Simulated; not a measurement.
Zinc-blende AlP: elastic constant C12 by level of theory

No measured value is used here.

```csv
level (code),value (GPa),cell (Å³/atom)
LDA,68.9,20.05
PBE,?,20.88
PBEsol,66.4,20.46
B3LYP (VWN-RPA form),59.2,20.99
HSE06,67.5,20.52
LC-ωPBE,77.6,20.01
Hartree–Fock,?,21.23
```

What belongs in the gaps?


- PBE, value (GPa): 61.3
- Hartree–Fock, value (GPa): 64.9

Each level is taken at its own relaxed cell. K meshes differ between the levels. The program's density-functional and Hartree–Fock values are scalar-relativistic unless marked +SOC, with PAW data made under PBE.
